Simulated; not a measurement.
# CHO2 (SMILES [O]C=O) at 5 levels

Wanted: a comparison of 5 runs (U-r2SCAN/STO-3G, U-revPBE/STO-3G, UBHLYP/STO-3G, RPA@PBE/STO-3G, UCCSDT(Q)/STO-3G) of CHO2. 

The results are computed with an electronic-structure code.

54 further runs of the same task are left out: 9 that didn't finish, 45 set aside as unsound or not needed.

### Step 1. The molecule

CHO2 has 4 atoms, charge 0, and is taken as a doublet. SMILES: `[O]C=O`. The C2–O1 distance was set to 1.822 Å, away from the relaxed value.

Bond lengths: C2–O3 1.215 Å, C2–H4 1.171 Å. Angles: O3–C2–H4 107.1°. A long bond or contact: O1–C2 1.822 Å.

### Step 2. A single-point energy at U-r2SCAN/STO-3G (run 1)

File job.yaml:

```yaml
crystal:
  periodic: [false, false, false]
  atoms:
    - {symbol: O, position_ang: [-1.706447, 0.109156, 0.687367]}
    - {symbol: C, position_ang: [-0.004500, -0.097700, 0.071000]}
    - {symbol: O, position_ang: [1.014500, -0.755200, 0.138000]}
    - {symbol: H, position_ang: [0.184800, 0.752600, -0.711300]}
basis:
  gaussian:
    orbitals: STO-3G
magnetization:
  spin_polarized: true
  initial_magnetization: 1
hamiltonian:
  xc: r2scan
accuracy: high
```

On the command line:

```
$ dft run job.yaml --threads 1 --pin off --max-ram 2610MiB --events-out events.jsonl --progress --plain --runs-dir runs
```

Standard output:

```text
Warning: RAYON_NUM_THREADS=1 ignored (pool sized by the plan → 1); use --threads N
Functional definition: r2SCAN
  name "r2SCAN"
  parameter k0 = 0.174
  parameter k1 = 0.065
  parameter a1 = 4.9479
  exchange = r2scan_x(k0 = k0, k1 = k1, a1 = a1)
  correlation = r2scan_c
268 factors; integrals over basis functions are off by at most 4.3e-8 eV
mean field evaluation 1: about -5067.9245 eV, gradient 1.9e1 eV
mean field evaluation 2: about -4979.9212 eV, gradient 7.5e1 eV
mean field evaluation 4: about -5064.4633 eV, gradient 3.2e1 eV
mean field evaluation 8: about -5071.3752 eV, gradient 2.3e-1 eV
mean field evaluation 16: about -5071.3774 eV, gradient 3.0e-6 eV
mean field -5071.37740453 eV, -186.3696821135 hartree, gradient 7.0e-8 eV, S^2 0.782590; 2 other end points of the search recorded, 0 dependent functions left out
reference -5071.37740494 eV, -186.3696821283 hartree; 12, 11 occupied and 4, 5 virtual orbitals, 268 factors
Total energy: -5071.37740494 eV, -186.3696821283 hartree
```

Run time: 4.5 s. Hardware: 1 thread of Intel Xeon Platinum 8259CL at 2.50GHz (Skylake/Cascade Lake), shared host; peak memory 0.21 GiB.

### Step 3. The energy at U-revPBE/STO-3G (run 2)

Changes to job.yaml since step 2:

```diff
@@ -14,3 +14,3 @@
 hamiltonian:
-  xc: r2scan
+  xc: {name: revPBE}
 accuracy: high
```

On the command line:

```
$ dft run job.yaml --threads 1 --pin off --max-ram 2610MiB --events-out events.jsonl --progress --plain --runs-dir runs
```

Standard output:

```text
Warning: RAYON_NUM_THREADS=1 ignored (pool sized by the plan → 1); use --threads N
Functional definition: revPBE
  name "revPBE"
  parameter kappa = 1.245
  parameter beta = 0.06672455060314922
  exchange = pbe_x(kappa = kappa, mu = beta*pi^2/3)
  correlation = pbe_c(beta = beta)
268 factors; integrals over basis functions are off by at most 4.3e-8 eV
mean field evaluation 1: about -5069.8848 eV, gradient 1.7e1 eV
mean field evaluation 2: about -4982.8611 eV, gradient 7.6e1 eV
mean field evaluation 4: about -5066.2464 eV, gradient 3.2e1 eV
mean field evaluation 8: about -5072.5538 eV, gradient 1.4e-2 eV
mean field evaluation 16: about -5072.0307 eV, gradient 2.9e0 eV
mean field -5072.48203284 eV, -186.4102764550 hartree, gradient 6.4e-8 eV, S^2 0.770300; 3 other end points of the search recorded, 0 dependent functions left out
reference -5072.48203427 eV, -186.4102765077 hartree; 12, 11 occupied and 4, 5 virtual orbitals, 268 factors
Total energy: -5072.48203427 eV, -186.4102765077 hartree
```

It took 2.1 s on 1 thread of Intel Xeon Platinum 8259CL at 2.50GHz (Skylake/Cascade Lake), shared host; peak memory 0.13 GiB.

Runs 3 to 4 aren't shown in full; the table further down has their settings and results.

### Step 4. A single-point energy at UCCSDT(Q)/STO-3G (run 5)

File input.yaml:

```yaml
crystal:
  periodic: [false, false, false]
  atoms:
    - symbol: O
      position_ang: [-1.706447, 0.109156, 0.687367]
    - symbol: C
      position_ang: [-0.004500, -0.097700, 0.071000]
    - symbol: O
      position_ang: [1.014500, -0.755200, 0.138000]
    - symbol: H
      position_ang: [0.184800, 0.752600, -0.711300]
basis:
  gaussian:
    orbitals: STO-3G
magnetization:
  spin_polarized: true
  initial_magnetization: 1
correlation:
  method: ccsdt_q
  frozen_orbitals: {C: 1, H: 0, O: 1}
accuracy: high
scf:
  omitted_lower_state_checks: [cluster_reference, increment]
```

On the command line:

```
$ dft run input.yaml --threads 1 --pin off --max-ram 2610MiB --events-out events.jsonl --progress --plain --runs-dir runs
```

Standard output:

```text
Warning: RAYON_NUM_THREADS=1 ignored (pool sized by the plan → 1); use --threads N
[... 19 lines left out ...]
3 core orbitals not correlated: weight in the atoms' cores, before any rotation towards them, 1.000 or more for the frozen orbitals, at most 0.000 for the correlated occupied ones
[... 77 lines left out ...]
Total energy: -5053.49424900 eV, -185.7124882693 hartree
Checks for a lower state left out: cluster_reference, increment
```

Wall time 3.6 s (1 thread of Intel Xeon Platinum 8259CL at 2.50GHz (Skylake/Cascade Lake), shared host); peak memory 0.13 GiB.

### Step 5. All runs side by side

```
run             level  frozen core orbitals  energy (Eh)   ⟨S²⟩  wall time
  1   U-r2SCAN/STO-3G                     –  -186.369682  0.783      4.5 s
  2   U-revPBE/STO-3G                     –  -186.410277  0.770      2.1 s
  3     UBHLYP/STO-3G                     –  -186.332491  0.903      2.7 s
  4    RPA@PBE/STO-3G                     3  -185.797956  0.770      2.6 s
  5  UCCSDT(Q)/STO-3G                     3  -185.712488  1.614      3.6 s
```

### Step 6. Summary of results

```
                                          quantity          value
                               run 5: total energy  -185.71249 Eh
run 5: correlation energy (3 core orbitals frozen)     -175.1 mEh
          run 5: ⟨S²⟩ of the reference determinant          1.614
                              run 5: T1 diagnostic          0.079
```

What this shows: Totals of different functionals can't be ranked against each other. In runs 1, 2, 3, 4, 5 the basis is minimal, so the values are rough. Spin contamination of the reference: run 5 ⟨S²⟩ = 1.61, run 3 ⟨S²⟩ = 0.90. Where it is this large, the reference is a mixture of spin states, and values that rest on it are in doubt. All runs together took 16 s, the longest 4.5 s.
